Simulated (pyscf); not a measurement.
PySCF, gas phase, ωB97X-D3(BJ)/def2-SVP geometries.

For H₃C–InH–OH + H₂ -> H₃C–InH₂ + H₂O, a four-centre exchange (singlet surface; In–O, H–H broken, H–In, H–O formed), PBE/def2-TZVP gives ΔE‡ = 14.3 kcal/mol and ΔE = +7.9 kcal/mol (zero: the separated reactants). In which direction and how far do r²SCAN/def2-TZVP, PBE0-D3(BJ)/def2-TZVP, ωB97M-D3(BJ)/def2-TZVP move these?

r²SCAN: ΔE‡ = 14.7 kcal/mol, ΔE = +8.6 kcal/mol; PBE0-D3(BJ): ΔE‡ = 14.6 kcal/mol, ΔE = +5.5 kcal/mol; ωB97M-D3(BJ): ΔE‡ = 17.4 kcal/mol, ΔE = +5.6 kcal/mol. PBE's barrier lies under all of them, by 0.3 to 3.1 kcal/mol. Its reaction energy lies among theirs. On the product side the descent ends in an adduct with a In–O contact, which lies under both the separated species and the saddle at ωB97X-D3(BJ)/def2-TZVP. What is counted as broken (In–O) persists as a longer contact in the product adduct; parting that adduct is a step of its own. At the saddle there is also a short H–In contact that neither side keeps. One saddle was located; it need not be the lowest between these sides. Elements past Kr carry the def2 core potentials, without spin-orbit coupling.
